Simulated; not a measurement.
Job for the program: U-PBE0/def2-TZVPP on B2, 2S+1 = 5, a spin state set in the input, which need not be the lowest.

Input:
```yaml
crystal:
  periodic: [false, false, false]
  atoms:
    - {symbol: B, position_ang: [0.00000000, 0.00000000, 0.00000000]}
    - {symbol: B, position_ang: [0.00000000, 0.00000000, 1.59600000]}
basis:
  gaussian:
    orbitals: def2-TZVPP
hamiltonian:
  xc: {name: PBE0}
magnetization: {spin_polarized: true, initial_magnetization: 4}
relax: {f_tol: 0.002, max_steps: 120}
```

Output:

```
Functional definition: PBE0
[...]
integrals: 0.01 GiB planned
338 factors; their error is unknown
mean field: 0.12 GiB planned
mean field evaluation 1: about -1342.2424 eV, gradient 1.1e1 eV
mean field evaluation 2: about -1342.8751 eV, gradient 4.7e0 eV
mean field evaluation 4: about -1343.0499 eV, gradient 8.0e-2 eV
mean field evaluation 8: about -1343.0529 eV, gradient 1.7e-3 eV
mean field -1343.05286732 eV, -49.3562825202 hartree, gradient 9.4e-7 eV, S^2 6.000755; 0 other end points of the search recorded, 0 dependent functions left out
the calculation of the forces begins
reference -1343.05289329 eV, -49.3562834745 hartree; 7, 3 occupied and 55, 59 virtual orbitals, 338 factors
relax step   1: F+E_penalty+E_count = -1343.05286732 eV  Δ(F+E_penalty+E_count) = +0.000e0 eV  max|allowed force component| = 2.215e0 eV/Å  Δτ_max = 0.0000 Å  (25 SCF iters, accepted)
these checks for a lower state are left out or cut short: starts, cluster_reference, orbital_swaps, neighbouring_geometries, increment
integrals: 0.01 GiB planned
338 factors; their error is unknown
mean field: 0.12 GiB planned
mean field evaluation 16: about -1343.1391 eV, gradient 2.1e-2 eV
mean field -1343.14123441 eV, -49.3595299508 hartree, gradient 1.8e-5 eV, S^2 6.000704; 0 other end points of the search recorded, 0 dependent functions left out
the calculation of the forces begins
reference -1343.14126023 eV, -49.3595308994 hartree; 7, 3 occupied and 55, 59 virtual orbitals, 338 factors
relax step   2: F+E_penalty+E_count = -1343.14123441 eV  Δ(F+E_penalty+E_count) = -8.837e-2 eV  max|allowed force component| = 4.426e-1 eV/Å  Δτ_max = 0.0322 Å  (26 SCF iters, accepted)
these checks for a lower state are left out or cut short: starts, cluster_reference, orbital_swaps, neighbouring_geometries, increment
integrals: 0.01 GiB planned
338 factors; their error is unknown
mean field: 0.12 GiB planned
mean field -1343.14422387 eV, -49.3596398115 hartree, gradient 1.8e-5 eV, S^2 6.000694; 0 other end points of the search recorded, 0 dependent functions left out
the calculation of the forces begins
reference -1343.14424965 eV, -49.3596407589 hartree; 7, 3 occupied and 55, 59 virtual orbitals, 338 factors
relax step   3: F+E_penalty+E_count = -1343.14422387 eV  Δ(F+E_penalty+E_count) = -2.989e-3 eV  max|allowed force component| = 3.792e-2 eV/Å  Δτ_max = 0.0073 Å  (27 SCF iters, accepted)
these checks for a lower state are left out or cut short: starts, cluster_reference, orbital_swaps, neighbouring_geometries, increment
integrals: 0.01 GiB planned
338 factors; their error is unknown
mean field: 0.12 GiB planned
mean field evaluation 32: about -1343.1442 eV, gradient 5.0e-2 eV
mean field -1343.14424501 eV, -49.3596405883 hartree, gradient 5.6e-5 eV, S^2 6.000695; 0 other end points of the search recorded, 0 dependent functions left out
the calculation of the forces begins
reference -1343.14427079 eV, -49.3596415358 hartree; 7, 3 occupied and 55, 59 virtual orbitals, 338 factors
relax step   4: F+E_penalty+E_count = -1343.14424501 eV  Δ(F+E_penalty+E_count) = -2.114e-5 eV  max|allowed force component| = 3.469e-4 eV/Å  Δτ_max = 0.0006 Å  (18 SCF iters, accepted)
integrals: 0.01 GiB planned
338 factors; their error is unknown
mean field: 0.12 GiB planned
mean field -1343.14424501 eV, -49.3596405883 hartree, gradient 5.6e-5 eV, S^2 6.000695; 1 other end points of the search recorded, 0 dependent functions left out
the calculation of the forces begins
reference -1343.14427079 eV, -49.3596415358 hartree; 7, 3 occupied and 55, 59 virtual orbitals, 338 factors
Total energy: -1343.14427079 eV, -49.3596415358 hartree
Atom 0 at     0.000000    -0.000000     0.038903 Å, force     0.000000    -0.000000     0.000347 eV/Å
Atom 1 at    -0.000000     0.000000     1.557097 Å, force    -0.000000     0.000000    -0.000347 eV/Å
Dipole moment:    -0.000000     0.000000    -0.000000 e Å
```

The calculation finished and met its thresholds.

Cost: very roughly 4 core-seconds.
